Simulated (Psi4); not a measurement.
# BHSCl (SMILES S[B]Cl) at U-r2SCAN/cc-pVQZ (density fitting, sweep point 3)

What is the energy change on altering one bond length of BHSCl at U-r2SCAN/cc-pVQZ (density fitting, sweep point 3)? 

The calculation is run with Psi4 1.11.

## 1. The molecule

BHSCl has 4 atoms, charge 0, and is taken as a doublet. SMILES: `S[B]Cl`. The coordinates come from a PBE0-D4/def2-TZVP relaxation.

Bond lengths: S1–B2 1.766 Å, B2–Cl3 1.722 Å, S1–H4 1.344 Å. Angles: S1–B2–Cl3 124.8°, B2–S1–H4 96.3°.

## 2. A single-point energy at U-r2SCAN/cc-pVQZ (density fitting, sweep point 3)

Input file job.dat:

```
memory 1600 mb

molecule molecule1 {
  0 2
  S      1.07034088    -1.49118288     1.00420046
  B     -0.56616195     0.89894272    -0.65346729
  Cl    -3.80609739     1.16407129    -0.80747997
  H      3.40698723    -0.68578161     0.41838536
  units au
  symmetry c1
}

set {
  basis                cc-pVQZ
  reference            uks
  puream               true
  scf_type             df
  dft_radial_points    99
  dft_spherical_points 590
  maxiter              100
}

energy("r2scan")
print_variables()
```

Launch:

```sh
psi4 -n 1 job.dat job.out
```

job.out:

```text
[...]
  Running in c1 symmetry.
[...]
  Nuclear repulsion =  106.345080281420010
[...]
  Multiplicity = 2
[...]
  Nalpha       = 20
  Nbeta        = 19
[...]
    Number of basis functions: 203
[...]
   @DF-UKS iter   1:  -883.68892940798219   -3.00691e-02   2.50983e-03 ADIIS/DIIS
[...]
   @DF-UKS iter   9:  -883.82306468219292   -3.64891e-07   8.21549e-07 DIIS
[...]
   @S^2 Observed:                7.558450484E-01
[...]
    Orbital Energies [Eh]
    ---------------------
    Alpha Occupied:
       1A   -101.236697     2A    -88.592630     3A     -9.393064
       4A     -7.886360     5A     -7.135716     6A     -7.131314
       7A     -7.130380     8A     -6.716584     9A     -5.831795
      10A     -5.828819    11A     -5.826170    12A     -0.824496
      13A     -0.732238    14A     -0.484425    15A     -0.414220
      16A     -0.368338    17A     -0.348690    18A     -0.333672
      19A     -0.278188    20A     -0.193059
    Alpha Virtual:
      21A     -0.082276    22A     -0.014807    23A      0.042763
      24A      0.070407    25A      0.089584    26A      0.120026
[...]
  @DF-UKS Final Energy:  -883.82306468219292
   => Energetics <=
    Nuclear Repulsion Energy =            106.3450802814200102
    One-Electron Energy =               -1430.2137441289792150
    Two-Electron Energy =                 498.3270320599419847
    DFT Exchange-Correlation Energy =     -58.2814328945757083
    Empirical Dispersion Energy =           0.0000000000000000
    VV10 Nonlocal Energy =                  0.0000000000000000
    Total Energy =                       -883.8230646821929213
[...]
 Multipole Moments:
 ------------------------------------------------------------------------------------
     Multipole            Electronic (a.u.)      Nuclear  (a.u.)        Total (a.u.)
 ------------------------------------------------------------------------------------
 L = 1.  Multiply by 2.5417464519 to convert [e a0] to [Debye]
 Dipole X            :         -2.7992327            3.2177625            0.4185297
 Dipole Y            :          1.2638218           -1.3650286           -0.1012068
 Dipole Z            :         -0.8580241            0.9249063            0.0668822
 Magnitude           :                                                    0.4357559
[...]
```

Run time: 49 s. Hardware: 1 thread of Intel Xeon 6975P-C (Granite Rapids), shared host; peak memory 1.3 GiB.

## 3. The distorted shape

Input file job.in:

```
memory 1600 mb

molecule system {
  0 2
  S      3.66231002    -1.70328763     1.12741250
  B      2.02580719     0.68683797    -0.53025526
  Cl    -3.80609739     1.16407129    -0.80747997
  H      5.99895637    -0.89788636     0.54159740
  units au
  symmetry c1
}

set basis cc-pVQZ
set reference uks
set puream true
set scf_type df
set dft_radial_points 99
set dft_spherical_points 590
set maxiter 100

E, wfn = energy('r2scan', return_wfn=True)
print_variables()
```

Launch:

```sh
psi4 -n 1 job.in job.out
```

job.out:

```text
[...]
  Running in c1 symmetry.
[...]
  Nuclear repulsion =   80.642346542165512
[...]
  Multiplicity = 2
[...]
  Nalpha       = 20
  Nbeta        = 19
[...]
    Number of basis functions: 203
[...]
   @DF-UKS iter   1:  -883.57022085597976   -3.31110e-01   2.32447e-03 DIIS/ADIIS
[...]
   @DF-UKS iter  14:  -883.68844004002995   -3.44512e-07   6.27659e-07 DIIS
[...]
   @S^2 Observed:                8.724120376E-01
[...]
    Orbital Energies [Eh]
    ---------------------
    Alpha Occupied:
       1A   -101.177713     2A    -88.647962     3A     -9.328906
       4A     -7.942184     5A     -7.079385     6A     -7.065113
       7A     -7.065056     8A     -6.792176     9A     -5.887702
      10A     -5.884542    11A     -5.882082    12A     -0.791155
      13A     -0.718336    14A     -0.509286    15A     -0.429129
      16A     -0.339552    17A     -0.307600    18A     -0.271745
      19A     -0.251036    20A     -0.250834
    Alpha Virtual:
      21A     -0.146890    22A     -0.134647    23A     -0.043586
      24A      0.025813    25A      0.086392    26A      0.118912
[...]
  @DF-UKS Final Energy:  -883.68844004002995
   => Energetics <=
    Nuclear Repulsion Energy =             80.6423465421655123
    One-Electron Energy =               -1378.9109251858835705
    Two-Electron Energy =                 472.6839427576210255
    DFT Exchange-Correlation Energy =     -58.1038041539330194
    Empirical Dispersion Energy =           0.0000000000000000
    VV10 Nonlocal Energy =                  0.0000000000000000
    Total Energy =                       -883.6884400400299455
[...]
 Multipole Moments:
 ------------------------------------------------------------------------------------
     Multipole            Electronic (a.u.)      Nuclear  (a.u.)        Total (a.u.)
 ------------------------------------------------------------------------------------
 L = 1.  Multiply by 2.5417464519 to convert [e a0] to [Debye]
 Dipole X            :         -1.3419525            3.9234918            2.5815392
 Dipole Y            :          0.7851706           -1.4227795           -0.6376089
 Dipole Z            :         -0.5370331            0.9584539            0.4214208
 Magnitude           :                                                    2.6923011
[...]
```

It took 60 s on 1 thread of Intel Xeon 6975P-C (Granite Rapids), shared host; peak memory 1.2 GiB.

## 4. Summary of results

At U-r2SCAN/cc-pVQZ (density fitting, sweep point 3):

```
                                                          quantity          value
                                         first shape: total energy  -883.82306 Eh
                                        first shape: dipole moment         1.11 D
                   first shape: HOMO energy (highest over α and β)       -5.25 eV
                    first shape: LUMO energy (lowest over α and β)       -2.24 eV
                                                 first shape: ⟨S²⟩          0.756
                                     distorted shape: total energy  -883.68844 Eh
                                    distorted shape: dipole moment         6.84 D
               distorted shape: HOMO energy (highest over α and β)       -6.58 eV
                distorted shape: LUMO energy (lowest over α and β)       -5.32 eV
                                             distorted shape: ⟨S²⟩          0.872
energy change with the B2–Cl3 bond stretched from 1.722 to 3.100 Å       3.663 eV
```

In words: With the B2–Cl3 bond stretched from 1.722 to 3.100 Å the energy rises by 3.66 eV (353 kJ/mol). The first shape isn't relaxed at this level, so the change isn't measured from a minimum. ⟨S²⟩ (distorted shape) is 0.87 where a pure doublet has 0.75: the reference is spin-contaminated.
